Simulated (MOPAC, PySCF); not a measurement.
Dimer: H2O (SMILES O) (first 3 atoms) with C2H4 (SMILES C=C); geometry from B3LYP-D3(BJ)/def2-TZVP, rigid monomers moved along the line of their centres of mass till H3···C5 is 2.24 Å.
(charge 0, multiplicity 1):
```xyz
9

O      0.13675     0.07344    -0.50662
H     -0.67680     0.52213    -0.75764
H      0.11648     0.04018     0.45891
C     -0.30814    -0.57715     2.56735
C      0.32018     0.59024     2.61756
H     -1.38763    -0.64600     2.62917
H      0.23164    -1.51096     2.46630
H      1.39980     0.65944     2.55974
H     -0.21994     1.52355     2.72234
```

Monomers are frozen at their geometry in the pair; levels with a basis set take the counterpoise correction. Rows marked so take none.

Rows in 6-31G* carry no dispersion term and start afresh at each structure (6-31G* with six Cartesian d functions). The state that AM1 reach isn't checked.

The values were computed with MOPAC for AM1 (differences of heats of formation); PySCF for 6-31G* rows. Each number belongs to the level named beside it.

One of these levels gives 0.05 kcal/mol for the interaction energy. Name it.
A) B3LYP/6-31G* (no counterpoise)
B) B3LYP/6-31G*
C) HF/6-31G*
D) AM1

D, AM1. The others give 1.11 (HF/6-31G*), -0.72 (B3LYP/6-31G*), -2.24 (B3LYP/6-31G* (no counterpoise))
